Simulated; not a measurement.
Input file:

```yaml
crystal:
  periodic: [false, false, false]
  atoms:
    - {symbol: B, position_ang: [0.000000, 0.000000, 0.104098]}
    - {symbol: O, position_ang: [0.000000, 0.000000, -1.380902]}
    - {symbol: H, position_ang: [0.000000, 0.000000, 1.276805]}
basis:
  gaussian: {orbitals: 6-31G}
correlation: {method: fic_mrcisd_q_relaxed, electrons: outside_noble_gas, active_space: {window: {electrons: 4, orbitals: 2}}}
```

```sh
$ dft run in.yaml --threads 1 --pin off --events-out ev --progress --plain --max-ram 2393MiB
```

Log:

```
233 factors; integrals over basis functions are off by at most 2.3e-4 eV
mean field evaluation 1: about -2716.7680 eV, gradient 4.5e1 eV
mean field evaluation 2: about -2716.7699 eV, gradient 4.5e1 eV
mean field evaluation 4: about -2722.0629 eV, gradient 2.4e0 eV
mean field evaluation 8: about -2722.0932 eV, gradient 1.5e-1 eV
mean field -2722.09325044 eV, -100.0350818527 hartree, gradient 1.0e-5 eV, S^2 0.000000; 0 other end points of the search recorded, 0 dependent functions left out
reference -2722.09325044 eV, -100.0350818527 hartree; 7, 7 occupied and 13, 13 virtual orbitals, 233 factors
state -2722.09325044 eV, -100.0350818527 hartree
contracted CI cycle   1: correlation 0.00000000 eV, 0.0000000000 hartree, residual 2.07e1 eV
contracted CI cycle   2: correlation -4.98211907 eV, -0.1830894987 hartree, residual 4.34e0 eV
contracted CI cycle   3: correlation -5.40535084 eV, -0.1986429794 hartree, residual 2.10e0 eV
contracted CI cycle   4: correlation -5.49041170 eV, -0.2017689084 hartree, residual 8.73e-1 eV
contracted CI cycle   5: correlation -5.50686910 eV, -0.2023737067 hartree, residual 2.94e-1 eV
contracted CI cycle   6: correlation -5.50860850 eV, -0.2024376285 hartree, residual 9.26e-2 eV
contracted CI cycle   7: correlation -5.50877154 eV, -0.2024436202 hartree, residual 3.17e-2 eV
contracted CI cycle   8: correlation -5.50878964 eV, -0.2024442852 hartree, residual 1.06e-2 eV
contracted CI cycle   9: correlation -5.50879185 eV, -0.2024443664 hartree, residual 3.29e-3 eV
contracted CI cycle  10: correlation -5.50879204 eV, -0.2024443733 hartree, residual 1.05e-3 eV
contracted CI cycle  11: correlation -5.50879206 eV, -0.2024443741 hartree, residual 3.35e-4 eV
contracted CI cycle  12: correlation -5.50879206 eV, -0.2024443742 hartree, residual 1.20e-4 eV
state -2722.09325044 eV, -100.0350818527 hartree; corrected -2728.22063772 eV, -100.2602591819 hartree
WARN: 2 active orbitals are nearly empty or full. The corrections depend on them more than the energy does, and are more stable in an active space without them
Total energy: -2728.22063772 eV, -100.2602591819 hartree
```

Natural occupations: 2.0000 2.0000.

Ran on 1 thread of Intel Xeon Platinum 8375C, shared host: 0.42 s wall, 0.16 GiB peak host memory.
